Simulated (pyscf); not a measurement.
H₂N–InH₂ + ammonia (NH₃) → H₂N–InH–NH₂ + hydrogen (H₂) (four-centre exchange; singlet surface; H–In, H–N broken, In–N, H–H formed). Single points on ωB97X-D3(BJ)/def2-SVP structures (PySCF, gas phase). Energies in kcal/mol from the separated reactants.

| level | barrier | reaction energy |
|---|---|---|
| ωB97X-D3(BJ)/def2-TZVP | 22.2 | +2.4 |
| PBE/def2-TZVP | 20.1 | +4.3 |
| B3LYP-D3(BJ)/def2-TZVP | 22.9 | +3.7 |
| PBE0-D3(BJ)/def2-TZVP | 21.4 | +4.7 |
| ωB97M-D3(BJ)/def2-TZVP | 24.8 | +4.7 |
| HF/def2-TZVP | 37.4 | +7.3 |

The functionals in the table span 4.7 kcal/mol in this barrier, from PBE to ωB97M-D3(BJ)/def2-TZVP. On the reactant side the descent ends in an adduct with a In–N contact, 19.8 kcal/mol under the separated species and 42.0 kcal/mol under the saddle at ωB97X-D3(BJ)/def2-TZVP. What is counted as formed (In–N) is already present as a longer contact in the reactant adduct; forming that adduct is a step of its own. At the saddle there is also a short H–In contact that neither side keeps. The same reactants can also swap their NH₂ groups by a hydrogen shift from NH₃ to the amide nitrogen. This identity exchange gives back NH₃ + H₂N–InH₂, so it makes no new product, and its path doesn't rise above the separated species at ωB97M-D3(BJ)/def2-TZVP (against +24.8 kcal/mol here). This is the saddle that the search found; another between the same sides may lie lower. Elements past Kr carry the def2 core potentials, without spin-orbit coupling.
